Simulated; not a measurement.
Input for the program: R-B97M-V/def2-TZVPPD on CHN (SMILES C#N). Files ending in .json are basis or fitting sets from the Basis Set Exchange.

Input:
```yaml
crystal:
  periodic: [false, false, false]
  atoms:
    - {symbol: C, position_ang: [-0.07734372, -0.54918415, 3.42180616]}
    - {symbol: N, position_ang: [-0.11256096, -0.76755802, 4.54661485]}
    - {symbol: H, position_ang: [-0.04446972, -0.34468306, 2.37381701]}
basis:
  gaussian:
    orbitals: def2-TZVPPD.json
hamiltonian:
  xc: {name: B97M-V}
scf: {lower_state_search: off}
```

The head of its log:

```
WARN dft: RAYON_NUM_THREADS=2 ignored (pool sized by the plan → 2); use --threads N
Functional definition: B97M-V
these checks for a lower state are left out or cut short: stability, starts, cluster_reference, orbital_swaps, neighbouring_geometries, increment
integrals: 0.02 GiB planned
412 factors; their error is unknown
mean field: 0.20 GiB planned
mean field evaluation 1: about -2539.1923 eV, gradient 4.2e1 eV
mean field evaluation 2: about -2528.9237 eV, gradient 7.6e1 eV
```

Problem. Predict the final total energy.

Solution. -93.4514 hartree.
